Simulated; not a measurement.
The input, for the program:

```yaml
crystal:
  periodic: [false, false, false]
  atoms:
    - {symbol: Si, position_ang: [0.000000, 0.000000, 2.813141]}
    - {symbol: C, position_ang: [0.000000, 0.000000, -0.866859]}
    - {symbol: H, position_ang: [0.000000, 0.000000, -1.946282]}
basis:
  gaussian: {orbitals: 6-31G}
magnetization: {spin_polarized: true, initial_magnetization: 1}
correlation: {method: bccd, electrons: all, diis_vectors: 12}
```

```sh
$ dft run in.yaml --threads 1 --pin off --events-out ev --progress --plain --max-ram 2393MiB
```

The program prints:

```
299 factors; integrals over basis functions are off by at most 3.1e-4 eV
mean field evaluation 1: about -8878.1259 eV, gradient 3.0e1 eV
mean field evaluation 2: about -8878.1262 eV, gradient 3.0e1 eV
mean field evaluation 4: about -8895.0024 eV, gradient 9.8e0 eV
mean field evaluation 8: about -8897.9352 eV, gradient 4.8e0 eV
mean field evaluation 16: about -8900.8118 eV, gradient 1.7e0 eV
mean field evaluation 32: about -8900.4355 eV, gradient 2.9e-3 eV
mean field evaluation 64: about -8900.2698 eV, gradient 5.4e0 eV
mean field evaluation 96: about -8900.8320 eV, gradient 2.6e-6 eV
mean field evaluation 128: about -8900.8704 eV, gradient 2.9e-1 eV
mean field evaluation 160: about -8900.3774 eV, gradient 1.8e0 eV
...
mean field evaluation 704: about -8898.8584 eV, gradient 4.0e0 eV
mean field evaluation 736: about -8898.1419 eV, gradient 7.8e-1 eV
mean field evaluation 768: about -8899.6519 eV, gradient 2.5e-4 eV
mean field -8900.88497279 eV, -327.1014895135 hartree, gradient 2.2e-6 eV, S^2 2.714814; 30 other end points of the search recorded, 0 dependent functions left out
determinant -8900.88497279 eV, -327.1014895135 hartree, with singles and doubles -8902.84999028 eV, -327.1737025744 hartree
determinant -8900.83204354 eV, -327.0995443996 hartree, with singles and doubles -8902.74788737 eV, -327.1699503617 hartree
determinant -8900.49408826 eV, -327.0871247721 hartree, with singles and doubles -8902.89707061 eV, -327.1754327444 hartree
determinant -8900.43547613 eV, -327.0849708160 hartree, with singles and doubles -8902.92354392 eV, -327.1764056206 hartree
determinant -8900.27657734 eV, -327.0791313932 hartree, with singles and doubles -8902.65747004 eV, -327.1666275860 hartree
determinant -8900.17117321 eV, -327.0752578627 hartree, with singles and doubles -8902.67265682 eV, -327.1671856898 hartree
determinant -8899.95029394 eV, -327.0671406994 hartree, with singles and doubles -8902.61387330 eV, -327.1650254354 hartree
determinant -8899.94380789 eV, -327.0669023414 hartree, with singles and doubles -8902.60468753 eV, -327.1646878646 hartree
determinant -8899.89226262 eV, -327.0650080876 hartree, with singles and doubles -8902.63829232 eV, -327.1659228179 hartree
determinant -8899.88518496 eV, -327.0647479886 hartree, with singles and doubles -8902.63173394 eV, -327.1656818016 hartree
determinant -8899.74286098 eV, -327.0595176787 hartree, with singles and doubles -8902.38028729 eV, -327.1564413079 hartree
determinant -8899.72697633 eV, -327.0589339286 hartree, with singles and doubles -8902.36936529 eV, -327.1560399318 hartree
determinant -8899.71615548 eV, -327.0585362695 hartree, with singles and doubles -8902.36295976 eV, -327.1558045328 hartree
determinant -8899.65192074 eV, -327.0561756866 hartree, with singles and doubles -8902.42915707 eV, -327.1582372390 hartree
determinant -8899.63841104 eV, -327.0556792140 hartree, with singles and doubles -8902.41655169 eV, -327.1577740000 hartree
determinant -8899.62635754 eV, -327.0552362562 hartree, with singles and doubles -8902.41007568 eV, -327.1575360111 hartree
determinant -8899.60660586 eV, -327.0545103952 hartree, with singles and doubles -8902.39512970 eV, -327.1569867561 hartree
determinant -8898.84562059 eV, -327.0265447026 hartree, with singles and doubles -8901.77386759 eV, -327.1341557951 hartree
determinant -8898.80699793 eV, -327.0251253461 hartree, with singles and doubles -8901.73564972 eV, -327.1327513140 hartree
determinant -8898.15878853 eV, -327.0013040898 hartree, with singles and doubles -8902.33014789 eV, -327.1545987190 hartree
determinant -8900.88497279 eV, -327.1014895135 hartree, with singles and doubles -8902.85831437 eV, -327.1740084789 hartree
determinant -8900.83204354 eV, -327.0995443996 hartree, with singles and doubles -8902.74793312 eV, -327.1699520430 hartree
determinant -8900.49408826 eV, -327.0871247721 hartree, with singles and doubles -8902.91991659 eV, -327.1762723187 hartree
determinant -8900.43547613 eV, -327.0849708160 hartree, with singles and doubles -8902.92338503 eV, -327.1763997816 hartree
determinant -8900.27657734 eV, -327.0791313932 hartree, with singles and doubles -8902.66857454 eV, -327.1670356688 hartree
determinant -8900.17117321 eV, -327.0752578627 hartree, with singles and doubles -8902.67281729 eV, -327.1671915870 hartree
determinant -8899.95029394 eV, -327.0671406994 hartree, with singles and doubles -8902.81020149 eV, -327.1722403632 hartree
determinant -8899.94380789 eV, -327.0669023414 hartree, with singles and doubles -8902.80469100 eV, -327.1720378566 hartree
determinant -8899.89226262 eV, -327.0650080876 hartree, with singles and doubles -8902.81282434 eV, -327.1723367511 hartree
determinant -8899.88518496 eV, -327.0647479886 hartree, with singles and doubles -8902.80809335 eV, -327.1721628905 hartree
determinant -8899.74286098 eV, -327.0595176787 hartree, with singles and doubles -8902.54303439 eV, -327.1624221534 hartree
determinant -8899.65192074 eV, -327.0561756866 hartree, with singles and doubles -8902.56331810 eV, -327.1631675662 hartree
determinant -8899.63841104 eV, -327.0556792140 hartree, with singles and doubles -8902.54773176 eV, -327.1625947786 hartree
determinant -8899.62635754 eV, -327.0552362562 hartree, with singles and doubles -8902.55881855 eV, -327.1630022106 hartree
determinant -8899.60660586 eV, -327.0545103952 hartree, with singles and doubles -8902.54042930 eV, -327.1623264181 hartree
reference -8900.43547613 eV, -327.0849708160 hartree; 11, 10 occupied and 13, 14 virtual orbitals, 299 factors
second order -1.74396146 eV of doubles, -0.00000000 eV of singles
cycle   1  -2.48754065 eV  change    3.7e-4 eV  update   1.4e-3
cycle   2  -2.48707845 eV  change    4.6e-4 eV  update   4.0e-4
cycle   3  -2.48696612 eV  change    1.1e-4 eV  update   2.0e-4
cycle   4  -2.48696126 eV  change    4.9e-6 eV  update   8.5e-5
cycle   5  -2.48696436 eV  change   -3.1e-6 eV  update   4.2e-5
cycle   6  -2.48696538 eV  change   -1.0e-6 eV  update   2.8e-5
cycle   7  -2.48696437 eV  change    1.0e-6 eV  update   1.8e-5
Total energy: -8902.92244050 eV, -327.1763650708 hartree
```

Ran on 1 thread of Arm Neoverse N1, shared host: 28 s wall, 0.26 GiB peak host memory.
